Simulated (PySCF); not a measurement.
Input file for PySCF: R-HF/STO-3G on C3H4 (SMILES C=C=C).

```python
from pyscf import gto, scf, dft, mp
from pyscf.data.elements import chemcore

mol = gto.M(
    atom='''
    C    -0.42375985    0.95045575    3.81849534
    C     0.08142546   -0.24761758    3.83317170
    C     0.58647051   -1.44493366    3.83492343
    H     0.20283028    1.82340149    3.67640969
    H    -1.48726340    1.11514267    3.94692394
    H     0.67809623   -2.01427443    2.91705487
    H     0.93076899   -1.91104546    4.75074729
    ''',
    basis='sto-3g',
    charge=0, spin=0, verbose=3, max_memory=1800)
mf = scf.RHF(mol)
mf.conv_tol = 1e-8
mf.max_cycle = 100
mf.kernel()
if not mf.converged:
    mf = mf.newton().run(mf.mo_coeff, mf.mo_occ)
```

Problem. Give the final energy of this run.

Solution. -114.4212 hartree.
